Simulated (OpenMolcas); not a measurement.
**A workflow on triplet NOF**

Aim: the energy (UHF/STO-3G), then the energy (CASSCF(4,4)/STO-3G), then a single-point energy (CASPT2(4,4)/STO-3G), then a single-point energy (SC-NEVPT2(4,4)/STO-3G), then a single-point energy (MRCI(4,4)/STO-3G) of triplet NOF. 

Program for the calculation: OpenMolcas 26.06.

1 further run of the same task is left out (for a known fault of the program).

## (1) Starting point

The species is NOF (3 atoms), meant as a triplet with charge 0. As SMILES of the parent species, `O=NF`. Geometry: relaxed at PBE0-D4/def2-TZVP. That shape belongs to the parent species and isn't relaxed for this state.

Bond lengths: O1–N2 1.127 Å, N2–F3 1.483 Å. Angles: O1–N2–F3 110.4°.

## (2) A single-point energy at UHF/STO-3G (run 1)

input.xyz

```xyz
3

O      0.868350     0.242970     0.504740
N      0.148930    -0.482540     0.029910
F     -1.017290     0.239580    -0.534650
```

step1.input

```
>>> EXPORT MOLCAS_PRINT=2

&GATEWAY
  BasLib
  $CurrDir
  Coord
  input.xyz
  Basis
  STO-3G
  Group
  NoSym

&SEWARD

&SCF
  UHF
  Spin
  3
  Scramble
  0.25
  PrOrbitals
  1 1
```

The basis set STO-3G is read from a file made from the Basis Set Exchange's data (not shown).

On the command line:

```bash
$ export MOLCAS_MEM=1860
$ pymolcas step1.input > step1.log
```

Standard output (excerpt; [...] marks lines left out):

```text
--- Start Module: gateway ---
[...]
--- Stop Module: gateway /rc=_RC_ALL_IS_WELL_ ---
--- Start Module: seward ---
[...]
      Basis functions           15
--- Stop Module: seward /rc=_RC_ALL_IS_WELL_ ---
--- Start Module: scf ---
[...]
       Convergence after  24 Iterations
[...]
::    Total SCF energy                               -225.4635930191
[...]
      Total spin, S                                     1.0334350988
[...]
      Total electronic charge=   24.000000
      Total            charge=   -0.000000
[...]
      Dipole Moment (debye):
      Origin of the operator (angstrom)=   -0.0684    0.0343   -0.0340
                   X= -9.1360E-02               Y=  4.4815E-01               Z= -1.9034E-03           Total=  4.5737E-01
      Quadrupole Moment (debye*angstrom):
[...]
--- Stop Module: scf /rc=_RC_ALL_IS_WELL_ ---
[...]
```

Wall time 2 s (1 thread of Arm Neoverse V1, shared host); peak memory 0.37 GiB.

## (3) A single-point energy at CASSCF(4,4)/STO-3G (run 2)

input.xyz is that of step 2.

step2.input

```
&GATEWAY
 BASLIB=$CurrDir
 COORD=input.xyz
 BASIS=STO-3G
 GROUP=NoSym

&SEWARD

&RASSCF
 FILEORB=$CurrDir/step1.UnaOrb
 SPIN=3
 NACTEL=4 0 0
 INACTIVE=10
 RAS2=4
 ORBLISTING=Nothing
```

The basis set STO-3G is read from a file made from the Basis Set Exchange's data (not shown).

On the command line:

```bash
$ export MOLCAS_MEM=1860
$ pymolcas step2.input > step2.log
```

Standard output (excerpt; [...] marks lines left out):

```text
--- Start Module: gateway ---
[...]
--- Stop Module: gateway /rc=_RC_ALL_IS_WELL_ ---
--- Start Module: seward ---
[...]
      Basis functions           15
--- Stop Module: seward /rc=_RC_ALL_IS_WELL_ ---
--- Start Module: rasscf ---
[...]
      Number of active orbitals                  4
[...]
      Spin quantum number                      1.0
[...]
      Active orbitals                            4
[...]
      Number of CSFs                            15
[...]
      Number of root(s) required                 1
[...]
      Convergence after 14 iterations
[...]
      printout of CI-coefficients larger than  0.05 for root  1
      energy=    -225.498778
      conf/sym  1111     Coeff  Weight
             1  2uu0  -0.96928 0.93950
             6  uduu   0.17391 0.03025
             9  uudu   0.06997 0.00490
            10  uuud  -0.08192 0.00671
            15  0uu2   0.12582 0.01583
      Natural orbitals and occupation numbers for root  1
      sym 1:   1.922848   0.999302   1.000000   0.077850
      ************************************************************************************************************************
      *                                                    Final results                                                     *
[...]
::    RASSCF root number  1 Total energy:   -225.49877814
[...]
      Total electronic charge=   24.000000
      Total            charge=   -0.000000
[...]
      Dipole Moment (debye):
      Origin of the operator (angstrom)=   -0.0684    0.0343   -0.0340
                   X= -1.0360E-01               Y=  5.4951E-01               Z=  2.3035E-03           Total=  5.5919E-01
      Quadrupole Moment (debye*angstrom):
[...]
--- Stop Module: rasscf /rc=_RC_ALL_IS_WELL_ ---
[...]
```

Wall time 1.9 s (1 thread of Arm Neoverse V1, shared host); peak memory 0.37 GiB.

## (4) A single-point energy at CASPT2(4,4)/STO-3G (run 3)

input.xyz is that of step 3.

step3.input

```
* FNO CASPT2
>>> EXPORT MOLCAS_PRINT=2
&GATEWAY
BasLib=$CurrDir
Coord=input.xyz
Basis=STO-3G
Group=NoSym
&SEWARD
&RASSCF
FileOrb=$CurrDir/step2.RasOrb
Spin=3
Nactel=4 0 0
Inactive=10
Ras2=4
OrbListing=Nothing
&CASPT2
Imaginary=0.1
Frozen=3
```

The basis set STO-3G is read from a file made from the Basis Set Exchange's data (not shown).

On the command line:

```bash
$ export MOLCAS_MEM=1860
$ pymolcas step3.input > step3.log
```

Standard output:

```text
--- Start Module: gateway ---

                                              &GATEWAY

                       available to each process: 1.9 GB of memory, 1 thread

 Basis Set     1 Label: O.STO-3G
 Basis set is read from library:.
 basistype.tbl is not found

 Basis Set     2 Label: N.STO-3G
 Basis set is read from library:.
 basistype.tbl is not found

 Basis Set     3 Label: F.STO-3G
 Basis set is read from library:.
 basistype.tbl is not found

++    Symmetry information:
      ---------------------

                    Character Table for C1

                             E
                    a        1  x, y, xy, Rz, z, xz, Ry, yz, Rx, I
--

++    Basis set information:
      ----------------------

      Basis set label: O.STO-3G.........

      Electronic valence basis set:
      ------------------
      Associated Effective Charge   8.000000 au
      Associated Actual Charge      8.000000 au
      Nuclear Model: Point charge

      Shell  nPrim  nBasis  Cartesian Spherical Contaminant
         s       6       2        X
         p       3       1        X

      Basis set label: N.STO-3G.........

      Electronic valence basis set:
      ------------------
      Associated Effective Charge   7.000000 au
      Associated Actual Charge      7.000000 au
      Nuclear Model: Point charge

      Shell  nPrim  nBasis  Cartesian Spherical Contaminant
         s       6       2        X
         p       3       1        X

      Basis set label: F.STO-3G.........

      Electronic valence basis set:
      ------------------
      Associated Effective Charge   9.000000 au
      Associated Actual Charge      9.000000 au
      Nuclear Model: Point charge

      Shell  nPrim  nBasis  Cartesian Spherical Contaminant
         s       6       2        X
         p       3       1        X
--

++    Molecular structure info:
      -------------------------

                    ************************************************
                    **** Cartesian Coordinates / bohr, angstrom ****
                    ************************************************

     Center  Label                x              y              z                     x              y              z
        1      O1               1.640944       0.459147       0.953820              0.868350       0.242970       0.504740
        2      N2               0.281437      -0.911868       0.056522              0.148930      -0.482540       0.029910
        3      F3              -1.922399       0.452741      -1.010342             -1.017290       0.239580      -0.534650

                    ***************************************
                    *    InterNuclear Distances / bohr    *
                    ***************************************

               1 O1            2 N2            3 F3
    1 O1       0.000000
    2 N2       2.129105        0.000000
    3 F3       4.068831        2.803079        0.000000

                    *******************************************
                    *    InterNuclear Distances / angstrom    *
                    *******************************************

               1 O1            2 N2            3 F3
    1 O1       0.000000
    2 N2       1.126674        0.000000
    3 F3       2.153133        1.483325        0.000000

                    **************************************
                    *    Valence Bond Angles / degree    *
                    **************************************
                          Atom centers                 Phi
                      1 O1       2 N2       3 F3       110.42
--

            Nuclear Potential Energy             66.47292168 au

--- Stop Module: gateway /rc=_RC_ALL_IS_WELL_ ---

--- Start Module: seward ---

                                              &SEWARD

                       available to each process: 1.9 GB of memory, 1 thread

               SEWARD will generate:
                  Multipole Moment integrals up to order  2
                  Kinetic Energy integrals
                  Nuclear Attraction integrals (point charge)
                  One-Electron Hamiltonian integrals
                  Velocity integrals
                  Orbital angular momentum around ( -0.1293   0.0648  -0.0642 )
                  Velocity quadrupole around ( -0.1293   0.0648  -0.0642 )
                  Two-Electron Repulsion integrals

                   Integrals are discarded if absolute value <: 1.00E-14
                   Integral cutoff threshold is set to       <: 1.00E-16

            Nuclear Potential Energy             66.47292168 au

      Basis set specifications :
      Symmetry species         a
      Basis functions           15

--- Stop Module: seward /rc=_RC_ALL_IS_WELL_ ---

--- Start Module: rasscf ---

                                              &RASSCF

                       available to each process: 1.9 GB of memory, 1 thread

      Header of the ONEINT file:
      --------------------------

      OrdInt status: non-squared

      Cartesian coordinates in angstrom:
      -----------------------------------------------------
      No.  Label        X            Y            Z
      -----------------------------------------------------
       1   O1         0.86835000   0.24297000   0.50474000
       2   N2         0.14893000  -0.48254000   0.02991000
       3   F3        -1.01729000   0.23958000  -0.53465000
      -----------------------------------------------------
      Nuclear repulsion energy =   66.47292168

++    Wave function specifications:
      -----------------------------

      Number of closed shell electrons          20
      Number of electrons in active shells       4
      Max number of holes in RAS1 space          0
      Max nr of electrons in RAS3 space          0
      Number of inactive orbitals               10
      Number of active orbitals                  4
      Number of secondary orbitals               1
      Spin quantum number                      1.0
      State symmetry                             1
--

++    Orbital specifications:
      -----------------------

      Symmetry species                           1
                                                 a
      Frozen orbitals                            0
      Inactive orbitals                         10
      Active orbitals                            4
      RAS1 orbitals                              0
      RAS2 orbitals                              4
      RAS3 orbitals                              0
      Secondary orbitals                         1
      Deleted orbitals                           0
      Number of basis functions                 15
--

++    CI expansion specifications:
      ----------------------------

      Number of CSFs                            15
      Number of determinants                    16
      Number of root(s) required                 1
      Root chosen for geometry opt.              1
      CI root used                               1

      highest root included in the CI            1
      max. size of the explicit Hamiltonian     15
--

++    Optimization specifications:
      ----------------------------

      RASSCF algorithm: Conventional
      Maximum number of macro iterations       200
      Maximum number of SX iterations          100
      Threshold for RASSCF energy            1.000E-08
      Threshold for max MO rotation          1.000E-01
      Threshold for max BLB element          1.000E-04
      Level shift parameter                  5.000E-01
      Make Quasi-Newton update
--

      The MO-coefficients are taken from the file:
      step2.RasOrb
      Title: RASSCF average (pseudo-natural) orbitals

      Total molecular charge    0.00

      ************************************************************************************************************************
      *                                            Wave function control section                                             *
      ************************************************************************************************************************

                                         RASSCF iterations: Energy and convergence statistics
                                         ----------------------------------------------------

          iter iter root      energy       change     param      element    value   shift minimum  type update hh:mm:ss
 Nr of preliminary CI iterations:   1
        1   1    3    1  -225.49877814    0.00E+00   7.92E-06   10  14 1  5.68E-06   0.14   0.00    SX    NO    0:00:00
        2   1    3    1  -225.49877814   -9.23E-11   3.41E-06   10  14 1  1.84E-06   0.14   0.00    SX    NO    0:00:00
        3   1    2    1  -225.49877814   -1.77E-11   1.79E-06    8  15 1  9.41E-07   0.14   0.00    SX    NO    0:00:00
        4   1    2    1  -225.49877814   -5.23E-12   1.18E-06    7  13 1  5.01E-07   0.14   0.00    SX    NO    0:00:00
      Convergence after  4 iterations
        5   1    2    1  -225.49877814   -1.96E-12   1.18E-06    8  15 1  3.35E-07   0.14   0.00    SX    NO    0:00:00

      ************************************************************************************************************************
                                                      Wave function printout:
                       occupation of active orbitals, and spin coupling of open shells (u,d: Spin up or down)
      ************************************************************************************************************************

      Note: transformation to natural orbitals
      has been made, which may change the order of the CSFs.

      printout of CI-coefficients larger than  0.05 for root  1
      energy=    -225.498778
      conf/sym  1111     Coeff  Weight
             1  2uu0  -0.96928 0.93950
             6  uduu   0.17391 0.03025
             9  uudu   0.06997 0.00490
            10  uuud  -0.08192 0.00671
            15  0uu2   0.12582 0.01583

      Natural orbitals and occupation numbers for root  1
      sym 1:   1.922847   0.999302   1.000000   0.077851

      ************************************************************************************************************************
      *                                                    Final results                                                     *
      ************************************************************************************************************************

++    Final optimization conditions:
      ------------------------------

      Average CI energy                            -225.49877814
      RASSCF energy for state  1                   -225.49877814
      Super-CI energy                                -0.00000000
      RASSCF energy change                           -0.00000000
      Max change in MO coefficients               1.154E-06
      Max non-diagonal density matrix element     1.182E-06
      Maximum BLB matrix element                  3.354E-07
      (orbital pair   8,  15 in symmetry   1)
      Norm of electronic gradient            7.317E-07
--

      Final state energy(ies):
      ------------------------

::    RASSCF root number  1 Total energy:   -225.49877814
      Von Neumann Entropy (Root   1) =  1.23701

      Mulliken population analysis for root number:  1
      -----------------------------------------------

++    Molecular charges:
      ------------------

      Mulliken charges per centre
      ---------------------------

                O1      N2      F3
      Total    8.0219  6.9811  8.9971

      N-E     -0.0219  0.0189  0.0029

      Total electronic charge=   24.000000

      Total            charge=   -0.000000
--

      Expectation values of various properties for root number:  1
      -----------------------------------------------------------

++    Molecular properties:
      ---------------------

      Charge (e):
                      =   -0.0000
      Dipole Moment (debye):
      Origin of the operator (angstrom)=   -0.0684    0.0343   -0.0340
                   X= -1.0361E-01               Y=  5.4951E-01               Z=  2.3007E-03           Total=  5.5920E-01
      Quadrupole Moment (debye*angstrom):
      Origin of the operator (angstrom)=   -0.0684    0.0343   -0.0340
                  XX= -1.3379E+01              XY= -6.1789E-01              XZ= -2.3018E-01              YY= -1.3891E+01
                  YZ= -4.2780E-01              ZZ= -1.3256E+01
      In traceless form (debye*angstrom)
                  XX=  1.9398E-01              XY= -9.2683E-01              XZ= -3.4527E-01              YY= -5.7317E-01
                  YZ= -6.4169E-01              ZZ=  3.7918E-01
--

      Mulliken spin population analysis for root number:  1
      ---------------------------------------------------

++    Molecular charges:
      ------------------

      Mulliken spin population per centre
      ---------------------------

                O1      N2      F3
      Total    0.9133  0.6578  0.4290

      Total electronic spin=    2.000000
--

      Average orbitals are written to the RASORB file
      Natural orbitals for root   1 are written to the RASORB.1 file
      Spin density orbitals for root   1 are written to the SPDORB.1 file

--- Stop Module: rasscf /rc=_RC_ALL_IS_WELL_ ---

--- Start Module: caspt2 ---

                                              &CASPT2

                       available to each process: 1.9 GB of memory, 1 thread

 ###############################################################################
 ###    WARNING: User changed nr of frozen orbitals.                         ###
 ###############################################################################

++    Wave function specifications:
      -----------------------------

      Number of closed shell electrons          14
      Number of electrons in active shells       4
      Max number of holes in RAS1 space          0
      Max number of electrons in RAS3 space      0
      Number of inactive orbitals                7
      Number of active orbitals                  4
      Number of secondary orbitals               1
      Spin quantum number                      1.0
      State symmetry                             1
      Number of CSFs                            15
      Number of CASSCF root(s) available         1
      CASPT2 state passed to geometry opt.       1
      A file JOBMIX will be created
      This is a CASSCF or RASSCF reference function
--

++    Orbital specifications:
      -----------------------

      Symmetry species                           1
                                                 a
      Frozen orbitals                            3
      Inactive orbitals                          7
      Active orbitals                            4
      Secondary orbitals                         1
      Deleted orbitals                           0
      Number of basis functions                 15
--

++    CASPT2 specifications:
      ----------------------

      Type of calculation                        SS-CASPT2
      Fock operator                              state-specific
      IPEA shift                                 0.25
      Real shift                                 0.00
      Imaginary shift                            0.10
      The input orbitals will be transformed to quasi-canonical
--

--------------------------------------------------------------------------------
 Estimated memory requirements:
  POLY3 :                   250665
  RHS:                      253264
  SIGMA :                   251792
  PRPCTL:                        0
 Available workspace:    232490435

++ CASPT2 computation for group   1

********************************************************************************
 Multi-State initialization phase begins for group   1
--------------------------------------------------------------------------------
********************************************************************************
 Compute H0 matrices for state    1
--------------------------------------------------------------------------------
--------------------------------------------------------------------------------
 H0 matrices have been computed.

********************************************************************************
  CASPT2 EQUATION SOLUTION
--------------------------------------------------------------------------------
 Invalid disk address                    -8
 I/O error in DaFile_checkarg
 Unit =                    45

--- Stop Module: caspt2 /rc=-6 ---

.########################.
.# Non-zero return code #.
.########################.

    Timing: Wall=1.60 User=1.14 System=0.38
```

Run time: 1.9 s. Hardware: 1 thread of Arm Neoverse V1, shared host; peak memory 0.37 GiB.

The run ended with an error.

[end of part 1 of 2]
